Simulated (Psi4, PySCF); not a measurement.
CH5Si (SMILES C[SiH2-]), charge -1, singlet, at the geometry of the source list (in this run its highest filled SCF level lies above zero, so its values depend strongly on the basis, on diffuse functions most of all). Base run: B3LYP/cc-pVDZ, TDDFT (PySCF).

The PySCF input:
```python
from pyscf import gto, scf, dft, tdscf

mol = gto.Mole()
mol.atom = '''
    C     0.00000000    0.19874800   -0.78725300
    Si    0.00000000    0.19874800    1.09291600
    H     0.00000000   -0.82101400   -1.17915000
    H    -0.88314000    0.70862900   -1.17915000
    H     0.88314000    0.70862900   -1.17915000
    H    -1.20484400   -0.49686900    1.61589500
    H     1.20484400   -0.49686900    1.61589500
'''
mol.basis = 'cc-pvdz'
mol.charge = -1
mol.verbose = 4
mol.build()

mf = dft.RKS(mol)
mf.xc = 'b3lyp'
mf.kernel()
td = mf.TDDFT()
td.nstates = 5
td.kernel()
td.analyze()
```

Programs used: Psi4, PySCF; a row that names a program was run with it.

Each row names what was changed in the base input (with any setting that the change needs).

| change | first excitation (eV) | oscillator strength of the first | second (eV) |
|---|---|---|---|
| base | 3.23 | 0.026 | 4.84 |
| functional = blyp | 2.82 | 0.020 | 4.32 |
| code = psi4 | 3.23 | 0.026 | 4.84 |
| nstates = 2 | 3.23 | 0.026 | 4.84 |
| guess vectors = 13 for 5 states | 3.23 | 0.026 | 4.84 |
| basis = 6-31G* | 3.65 | 0.042 | 5.25 |
| response = Tamm-Dancoff | 3.26 | 0.033 | 4.84 |
| functional = pbe0 | 3.47 | 0.031 | 5.02 |
| functional = m062x | 3.59 | 0.038 | 5.01 |
| nstates = 15 | 3.23 | 0.026 | 4.84 |

An iterative solver can miss low states, so a row lists the states that it found.
